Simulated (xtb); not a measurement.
**SiNH4S (SMILES N[SiH2][S]): GFN1-xTB**

Aim: a geometry optimisation of SiNH4S. 

The calculation is run with xtb 6.7.1.

6 further runs of the same task are left out: 6 set aside as unsound or not needed.

### Step 1. Starting point

SiNH4S has 7 atoms, charge 0, and is taken as a doublet. As SMILES, `N[SiH2][S]`. All atoms were displaced at random from a relaxed shape. The run starts from this shape.

Bond lengths: N1–Si2 1.740 Å, Si2–S3 2.181 Å, N1–H4 1.020 Å, N1–H5 0.948 Å, Si2–H6 1.455 Å, Si2–H7 1.375 Å. Angles: N1–Si2–S3 104.1°, N1–Si2–H6 108.5°, N1–Si2–H7 109.2°, S3–Si2–H6 109.4°, S3–Si2–H7 113.7°, Si2–N1–H4 115.7°, Si2–N1–H5 117.2°, H6–Si2–H7 111.6°, H4–N1–H5 118.8°.

### Step 2. A structure relaxation at GFN1-xTB

mol.xyz

```xyz
7

N     -0.73861000     0.02377000    -0.76899000
Si     0.68873000     0.00579000     0.22576000
S     -0.08371000    -0.16631000     2.25842000
H     -1.29687000     0.87685000    -0.72722000
H     -1.17927000    -0.80328000    -0.90923000
H      1.37230000     1.28145000     0.07581000
H      1.49022000    -1.04538000    -0.15126000
```

Started as:

```bash
xtb -o vtight --gfn 1 --chrg 0 --uhf 1 -P 1 -- mol.xyz | tee run.log
```

Output:

```text
* xtb version 6.7.1
[...]
          :  # basis functions                  32          :
[...]
          :  # electrons                        19          :
[...]
          :  Hamiltonian                  GFN1-xTB          :
[...]
          :  net charge                          0          :
          :  unpaired electrons                  1          :
[...]
   *** convergence criteria satisfied after 11 iterations ***
[...]
   *** GEOMETRY OPTIMIZATION CONVERGED AFTER 12 ITERATIONS ***
[...]
   *** convergence criteria satisfied after 3 iterations ***
[...]
         ::                     SUMMARY                     ::
         :::::::::::::::::::::::::::::::::::::::::::::::::::::
         :: total energy             -10.948288493206 Eh    ::
         :: gradient norm              0.000086225773 Eh/a0 ::
         :: HOMO-LUMO gap              6.342652732383 eV    ::
         ::.................................................::
         :: SCC energy               -11.036968027230 Eh    ::
         :: -> electrostatic           0.017318666528 Eh    ::
         :: repulsion energy           0.090824940436 Eh    ::
         :: dispersion energy         -0.002145406412 Eh    ::
         :: halogen bond corr.         0.000000000000 Eh    ::
         :: add. restraining           0.000000000000 Eh    ::
         :: total charge               0.000000000021 e     ::
         :::::::::::::::::::::::::::::::::::::::::::::::::::::
[...]
        10        1.0007           -0.3973384             -10.8121 (HOMO)
        11                         -0.1642502              -4.4695 (LUMO)
[...]
     #   Z sym  total        # sym  WBO       # sym  WBO       # sym  WBO
 ---------------------------------------------------------------------------
     1   7 N    3.265 --     2 Si   1.122     4 H    0.919     5 H    0.919
                             3 S    0.290
     2  14 Si   4.714 --     3 S    1.655     1 N    1.122     6 H    0.939
                             7 H    0.939
     3  16 S    1.992 --     2 Si   1.655     1 N    0.290
     4   1 H    0.956 --     1 N    0.919
     5   1 H    0.956 --     1 N    0.919
     6   1 H    0.990 --     2 Si   0.939
     7   1 H    0.990 --     2 Si   0.939
 ---------------------------------------------------------------------------
[...]
          | TOTAL ENERGY              -10.948288493206 Eh   |
          | GRADIENT NORM               0.000086225773 Eh/α |
          | HOMO-LUMO GAP               6.342652732383 eV   |
           -------------------------------------------------
[...]
```

Standard error:

```text
normal termination of xtb
```

It also wrote xtbopt.xyz:

```text
7
 energy: -10.948288493206 gnorm: 0.000086225773 xtb: 6.7.1
N           -0.71971128537552        0.04330597680852       -0.67288015416778
Si           0.71802020506612        0.03197414588870        0.34536743162670
S           -0.08095915102476       -0.18224378934808        2.19830393398147
H           -1.31992852282436        0.84557413255765       -0.79268898219368
H           -1.22736652314038       -0.78659436284495       -0.94099873348788
H            1.37485999838373        1.28694941132956        0.04029787997568
H            1.50787527891516       -1.06607551439139       -0.17411137573452
```

Wall time 0.25 s (1 thread of Intel Xeon at 2.50GHz (Skylake/Cascade Lake), shared host).

The path in brief:

```
step  energy from the first frame kept (eV)
   0                                 0.0000
   1                                -0.3351
   2                                -0.4317
   3                                -0.4584
   4                                -0.4635
   5                                -0.4664
   6                                -0.4666
   7                                -0.4668
   8                                -0.4668
   9                                -0.4668
  10                                -0.4668
  11                                -0.4668
```

After the run. Bond lengths: N1–Si2 1.762 Å, Si2–S3 2.029 Å, N1–H4 1.009 Å, N1–H5 1.009 Å, Si2–H6 1.449 Å, Si2–H7 1.449 Å. Angles: N1–Si2–S3 102.0°, N1–Si2–H6 104.0°, N1–Si2–H7 104.0°, S3–Si2–H6 117.5°, S3–Si2–H7 117.5°, Si2–N1–H4 124.0°, Si2–N1–H5 124.0°, H6–Si2–H7 109.5°, H4–N1–H5 108.8°.

### Step 3. Summary of results

At GFN1-xTB:

| quantity | value |
| --- | --- |
| total energy at the end | -10.94829 Eh |
| dipole moment | 3.23 D |
| HOMO energy (partly filled) | -10.81 eV |
| LUMO energy | -4.47 eV |
| dispersion energy | -5.63 kJ/mol |

At the final geometry: Bond lengths: N1–Si2 1.762 Å, Si2–S3 2.029 Å, N1–H4 1.009 Å, N1–H5 1.009 Å, Si2–H6 1.449 Å, Si2–H7 1.449 Å. Angles: N1–Si2–S3 102.0°, N1–Si2–H6 104.0°, N1–Si2–H7 104.0°, S3–Si2–H6 117.5°, S3–Si2–H7 117.5°, Si2–N1–H4 124.0°, Si2–N1–H5 124.0°, H6–Si2–H7 109.5°, H4–N1–H5 108.8°. The optimisation took 12 steps and changed the energy by -0.467 eV. Mulliken charges run from -0.40 on N1 to +0.27 on Si2.
